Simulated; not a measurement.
The input (input.yaml):

```yaml
crystal:
  periodic: [false, false, false]
  atoms:
    - { symbol: B, position_ang: [-0.06406, -0.218745, 0.126864] }
    - { symbol: O, position_ang: [-0.083191, -0.43707, 1.496161] }
    - { symbol: H, position_ang: [-0.981774, -0.446044, 1.857784] }
    - { symbol: H, position_ang: [1.040647, -0.226047, -0.357285] }
    - { symbol: C, position_ang: [-1.382477, -0.076914, -0.72141] }
    - { symbol: H, position_ang: [-1.956428, -1.023887, -0.673563] }
    - { symbol: H, position_ang: [-2.051299, 0.706674, -0.321078] }
    - { symbol: H, position_ang: [-1.199973, 0.138726, -1.78478] }
    - { symbol: H, position_ang: [0.192837, 2.131202, 0.538048] }
    - { symbol: H, position_ang: [0.222819, 1.732905, 1.134158] }
basis:
  gaussian: { orbitals: cc-pVDZ }
hamiltonian:
  xc: b3lyp
  dispersion: d4
relax:
  f_tol: 0.03
  max_steps: 50
```

Run as:

```bash
$ dft run input.yaml --threads 1 --pin off --max-ram 2048MiB --backend cpu --events-out ev --progress --plain --runs-dir out
```

Hardware: 1 thread of Arm Neoverse V2, on a shared host.

Task: Roughly how long does this run take, and how much memory?

Result: 73 s, with a peak of 0.13 GiB, for 39 ionic steps.
